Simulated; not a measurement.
**COS: interaction energy of a dimer with the counterpoise correction from a Python script**

Aim: the interaction energy of a dimer with the counterpoise correction, for COS, run from a script.

All numbers are computed with an electronic-structure code, driven from Python. Level of theory: Hartree-Fock/cc-pVDZ.

**1. The structure**

Bond lengths: O1–C2 1.154 Å, C2–S3 1.538 Å. Angles: O1–C2–S3 179.7°.

No structure file is read: the coordinates are typed or built in the script.

**2. The script**

Input file cos.py:

```python
"""Binding of a COS dimer at a trial geometry."""

import dft as az

FIRST = [
    ("O", (0.9177, 0.6827, 0.5796)),
    ("C", (0.0927, 0.0663, 0.0583)),
    ("S", (-1.0104, -0.749, -0.6379)),
]
SECOND = [
    ("O", (-5.0797, 0.8594, -0.0205)),
    ("C", (-4.1134, 1.4893, -0.0585)),
    ("S", (-2.8267, 2.3306, -0.1163)),
]

def energy(atoms, ghosts=()):
    molecule = az.Crystal.molecule()
    for symbol, xyz in atoms:
        molecule = molecule.atom(symbol, xyz)
    calc = (
        molecule.calculation()
        .basis(gaussian="cc-pVDZ")
        .functional("hf")
    )
    deck = calc.input()
    if ghosts:
        deck = deck.set(az.key.basis.gaussian.ghost_atoms, [{"symbol": s, "position_ang": list(xyz)} for s, xyz in ghosts])
    return az.Session.from_dict(deck).plan().execute().report["free_energy_ev"]

# ghost atoms carry the functions of the partner
both = energy(FIRST + SECOND)
alone = energy(FIRST) + energy(SECOND)
ghosted = energy(FIRST, SECOND) + energy(SECOND, FIRST)
print(f"dimer {both:.6f} eV")
print(f"interaction, uncorrected   {(both - alone):8.3f} eV")
print(f"interaction, counterpoise  {(both - ghosted):8.3f} eV")
print(f"basis-set superposition    {(alone - ghosted):8.3f} eV")
```

**3. The calls as engine input**

The engine receives this input (first run):

```yaml
crystal:
  periodic: [false, false, false]
  atoms:
    - { symbol: O, position_ang: [0.9177, 0.6827, 0.5796] }
    - { symbol: C, position_ang: [0.0927, 0.0663, 0.0583] }
    - { symbol: S, position_ang: [-1.0104, -0.749, -0.6379] }
    - { symbol: O, position_ang: [-5.0797, 0.8594, -0.0205] }
    - { symbol: C, position_ang: [-4.1134, 1.4893, -0.0585] }
    - { symbol: S, position_ang: [-2.8267, 2.3306, -0.1163] }
basis:
  gaussian:
    orbitals: cc-pVDZ
hamiltonian:
  xc: hf
```

**4. Launch**

Launch:

```
$ python cos.py
```

Standard output:

```text
dimer -27771.309956 eV
interaction, uncorrected      0.091 eV
interaction, counterpoise     0.106 eV
basis-set superposition       0.015 eV
```

Run time: 3.2 s. Hardware: 1 thread of Arm Neoverse V1, shared host; peak memory 0.22 GiB.

**5. What changed from run to run**

The engine's inputs for some of the other runs:

Run 2, against run 1:

```diff
@@ -7,3 +6,0 @@
-    - { symbol: O, position_ang: [-5.0797, 0.8594, -0.0205] }
-    - { symbol: C, position_ang: [-4.1134, 1.4893, -0.0585] }
-    - { symbol: S, position_ang: [-2.8267, 2.3306, -0.1163] }
```

Run 4, against run 1:

```diff
@@ -7,3 +6,0 @@
-    - { symbol: O, position_ang: [-5.0797, 0.8594, -0.0205] }
-    - { symbol: C, position_ang: [-4.1134, 1.4893, -0.0585] }
-    - { symbol: S, position_ang: [-2.8267, 2.3306, -0.1163] }
@@ -12,0 +10,4 @@
+    ghost_atoms:
+      - { symbol: O, position_ang: [-5.0797, 0.8594, -0.0205] }
+      - { symbol: C, position_ang: [-4.1134, 1.4893, -0.0585] }
+      - { symbol: S, position_ang: [-2.8267, 2.3306, -0.1163] }
```

Run 5, against run 1:

```diff
@@ -4,3 +3,0 @@
-    - { symbol: O, position_ang: [0.9177, 0.6827, 0.5796] }
-    - { symbol: C, position_ang: [0.0927, 0.0663, 0.0583] }
-    - { symbol: S, position_ang: [-1.0104, -0.749, -0.6379] }
@@ -12,0 +10,4 @@
+    ghost_atoms:
+      - { symbol: O, position_ang: [0.9177, 0.6827, 0.5796] }
+      - { symbol: C, position_ang: [0.0927, 0.0663, 0.0583] }
+      - { symbol: S, position_ang: [-1.0104, -0.749, -0.6379] }
```

**6. What each run gave**

From the records of these 5 runs:

```csv
run,system,ghost atoms,energy (eV),SCF cycles,CPU time (s)
1,C2O2S2,not set,-27771.3100,16,1.1
2,COS,not set,-13885.7001,12,0.23
3,COS,not set,-13885.7008,12,0.23
4,COS,a list of 3,-13885.7079,11,0.53
5,COS,a list of 3,-13885.7084,11,0.53
```

Totals carry meaning only in balanced differences at one level of theory.

**7. What came out**

| quantity | value |
| --- | --- |
| interaction energy, uncorrected | 0.091 eV |
| interaction energy, counterpoise | 0.106 eV |
| runs compared | 5 |

**Reading.** The pair is unbound at this geometry and level. Uncorrected it is 0.091 eV, with the counterpoise correction 0.106 eV; the difference, 0.01 eV, is the superposition error. The pose is repulsive. Notes:
- The dimer is a generated trial pose of unrelaxed monomers, not a minimum, so the figure is no binding energy, and the basis set is small.
- This level lacks the dispersion part of the attraction (electrostatics and induction are there), which can decide the sign where the interaction is weak.
